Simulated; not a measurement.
Input:

Input:
```yaml
crystal:
  periodic: [false, false, false]
  atoms:
    - {symbol: N, position_ang: [0.67821943, 0.21322225, 0.19325834]}
    - {symbol: C, position_ang: [-0.46105180, -0.14494793, -0.13137652]}
    - {symbol: H, position_ang: [-0.64365366, -1.11460559, -0.61374944]}
    - {symbol: H, position_ang: [-1.33757157, 0.49173741, 0.04920014]}
basis:
  gaussian:
    orbitals: def2-TZVP
hamiltonian:
  xc: {name: wB97X-V}
magnetization: {spin_polarized: true, initial_magnetization: 1}
relax: {f_tol: 0.003, max_steps: 100}
```

### Question
What final total energy does it print?

### Answer
-93.98434 Eh (wB97X-V/def2-TZVP). The basis has 74 functions.

It need not be the lowest isomer of its formula.
